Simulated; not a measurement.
Molecule: C₄H₄N, net charge 0, doublet state. It need not be the lowest isomer of its formula. 
Geometry from a B3LYP-D3(BJ)/def2-TZVP optimisation:
SMILES: C=[C]CC#N
```xyz
9

C     -1.9008     0.2990     0.0116
C     -1.0596    -0.5546     0.5208
C      0.3959    -0.8212     0.5388
C      1.1372     0.1654    -0.2525
N      1.6729     0.9627    -0.8843
H     -2.9687     0.2302     0.1869
H     -1.5591     1.1237    -0.6169
H      0.6069    -1.8190     0.1430
H      0.7750    -0.8052     1.5647
```
Charge 0, spin multiplicity 2.
Markedly spin-contaminated UHF reference, which strains HF, MP2 and, less, CCSD(T): C=[C]CC#N.

Property: enthalpy of formation at 298 K (from the atomisation energy, B3LYP-D3(BJ)/def2-TZVP harmonic zero-point and thermal terms from the program, and the atoms' enthalpies of formation in the G2/97 table; no spin-orbit terms, and no core term in the frozen-core levels), in eV. Cores are frozen in the correlated levels unless marked. Open shells are spin-unrestricted. Spin-orbit coupling is left out. Non-relativistic. The coupled-cluster limit lacks core correlation, which all-electron functionals hold. CBS(X,Y): correlation extrapolated as X^-3; Hartree-Fock from the larger set. [CCSD(T)-MP2]/basis is that difference in the basis named.

```
level                           program  enthalpy of formation at 298 K (eV)
-----------------------  --------------  -----------------------------------
HF/STO-3G                       unnamed                                12.76
BHLYP-D3(BJ)/def2-TZVPD  unnamed + dftd3                                 5.67
r2SCANh-D4/def2-TZVPD   unnamed + dftd4                                 4.40
HSE06/def2-TZVPD                unnamed                                 3.77
MP2/STO-3G                      unnamed                                 6.42
MP2/6-31G                       unnamed                                 9.80
SCS-MP2/6-31G                   unnamed                                 9.98
```

**Question.** Predict the RI-MP2/CBS(cc-pVTZ,cc-pVQZ)+[CCSD(T)-MP2]/cc-pVTZ result.

**Answer.** 4.41 eV, so SCS-MP2/6-31G differs from it by 5.57 eV.
